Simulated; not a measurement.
Which is lower?

Two relaxed structures of C₂H₂NS (charge -1), closed shell (PBE0-D4/def2-TZVPD; forces vanish, vibrations not checked).

A:

N1  (0.341, -0.649, 0.602)
C2  (-0.047, 0.318, -0.170)
C3  (-0.438, 1.323, -0.776)
S4  (-0.649, -1.928, 1.290)
H5  (-0.628, 1.660, -1.776)
H6  (1.323, -0.696, 0.818)
(Å)

B:

```csv
atom,x (Å),y (Å),z (Å)
N1,-0.0407,0.3790,-0.1360
C2,-0.4118,1.4570,-0.6329
C3,0.2900,-0.6375,0.5583
S4,-0.7491,-1.8386,1.2073
H5,-0.4917,1.3657,-1.7426
H6,1.3674,-0.7325,0.7199
```

Basis: def2-TZVPPD; cores frozen in the correlated methods. B3LYP uses VWN-RPA correlation.

(1) Which structure is lower at CCSD(T), and by how much? (Judge from chemistry; the value comes from the calculation.)

No T1 diagnostic of these runs exceeds 0.023.

Answers

(1) The calculation gives: B, by 48.6 kJ/mol (electronic energy, against the other). By their contacts, A is C₂H₂NS ([CH][C][NH][S]), total charge -1 and B is C₂H₂NS ([CH][N][CH][S]), total charge -1.

All methods give the same order:

```csv
method,E(B) − E(A) (kJ/mol)
PBE-D4,-67.6
r2SCAN-D4,-66.3
PBE0-D4,-57.3
B3LYP-D4,-55.1
wB97M-V,-42.6
HF,-33.6
MP2,-39.9
CCSD,-42.6
CCSD(T),-48.6
```

Labels in which every atom is bracketed show which atoms are joined, not bond orders.

For scale, one of the runs: CCSD(T)/def2-TZVPPD, 196 basis functions, launched by `dft run in.yaml --threads 2 --pin off --events-out ev --progress --plain --max-ram 4352MiB`. Time: 79 s of wall clock on 2 CPU threads of an Arm Neoverse V1; the host was shared. Peak host memory: 2.3 GiB.
